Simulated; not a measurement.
## CH6BO−: structure from calculated spectroscopic constants

These gas-phase data were calculated for one isomer of CH6BO− at PBE0-D3(BJ)/def2-SVPD (harmonic, unscaled wavenumbers; equilibrium rotational constants with average atomic masses):

| Item | Value |
| --- | --- |
| rotational constants | 30.57, 8.1, 7.19 GHz |
| all wavenumbers above 1500 cm⁻¹ | 3922, 3049, 3027, 2958, 2243, 2131 |

Candidates:

(1) `C[BH2-]O`, a singlet
(2) `[BH3-]OC`, a singlet
(3) `[BH3-]CO`, a singlet

Problem. Assign the data to one candidate and say why.

Solution. Candidate (1). The band at 3922 cm⁻¹ lies where the O–H stretch is expected; (2) has no mode between 3300 and 4000 cm⁻¹. 3 modes lie between 2750 and 3290 cm⁻¹, one for each C–H bond, while (3) has 2.

The same quantities for all candidates:

```
     rotational constants (GHz)         wavenumbers above 1500 cm⁻¹  E above the lowest, PBE0-D3(BJ)/def2-SVPD (kcal/mol)
(1)            30.57, 8.1, 7.19  3922, 3049, 3027, 2958, 2243, 2131                                                   0.0
(2)         37.01, 9.677, 8.637  2979, 2905, 2883, 2307, 2196, 2175                                                  15.8
(3)          30.78, 8.909, 7.68  3874, 2982, 2954, 2295, 2260, 2244                                                  25.8
```

Each candidate is one conformer. Programs: an electronic-structure code.

Run times: 6 timed runs behind this (inputs of 9 atoms) took 7.8 to 53 s of wall time each (median 31 s), on 2 threads of Arm Neoverse V1. Launch command: `dft run input.yaml --threads 2 --pin off --max-ram 4350MiB --events-out events.jsonl --progress --plain --runs-dir runs`. The hosts were shared with other jobs. The program was a development build.
